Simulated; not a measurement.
Isomers of C4H7FO, relaxed with PBE0-D4/def2-TZVP; electronic energies, one conformer each and not always the lowest. Functionals use def2-TZVPP; CBS adds triple-zeta CCSD(T) − MP2 to the MP2 limit of def2-TZVPP and def2-QZVPP.

(1) Order them by energy at frozen-core CCSD(T)/CBS, lowest first. (Best estimate.)
A. `CO/C(C)=C\F`
B. `CC(C)(F)C=O`
C. `C/C=C(\F)OC`
D. `FC1CCCO1`
E. `FC1CCOC1`

(2) How do B3LYP, PBE0-D4, ωB97M-V, r2SCAN-D4 place them (kcal/mol, against `FC1CCCO1`)? (Estimate.)

Answers

(1) D (0.0 kcal/mol), B (3.1 kcal/mol), E (9.5 kcal/mol), C (22.9 kcal/mol), A (28.2 kcal/mol).

(2) The program gave:
```tsv
isomer	B3LYP	PBE0-D4	ωB97M-V	r2SCAN-D4
`CO/C(C)=C\F`	22.9	29.3	28.5	27.0
`FC1CCOC1`	9.1	9.6	9.5	9.9
`CC(C)(F)C=O`	0.8	6.2	3.6	3.3
`C/C=C(\F)OC`	16.9	23.3	22.4	20.8
```

B3LYP here is the variant with VWN-RPA as its local correlation; programs differ in this.

Wall times of runs on species here: CCSD(T)/def2-TZVPP single point (5 runs), 4 to 7.5 min each. They ran on 4 threads of various AMD EPYC, Arm Neoverse and Intel Xeon processors. Shared hosts; development build.
